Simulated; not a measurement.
In DFT-r²SCAN with PAW potentials, SiMo$_{3}$ in the A15 (Cr3Si type) structure (Pm-3n) relaxes to a = 4.883 Å. Against the elements it lies at -0.33 eV/atom, with no fitted shifts.

Electronic character: metallic (no gap).

Measured, for comparison: ΔH_f (eV/atom) -0.32 [room temperature; 298 K; as given in CRC Handbook of Chemistry and Physics, Standard Thermodynamic Properties of Chemical Substances] against -0.33. The calculation is for a static lattice.

Symmetry was held in the r²SCAN relaxation. The run is not spin-polarised. The references are the lowest solids computed at this level, not always the standard phases. Spin–orbit coupling is left out wherever it is not named.

Potentials: the later of the program's two PAW sets.
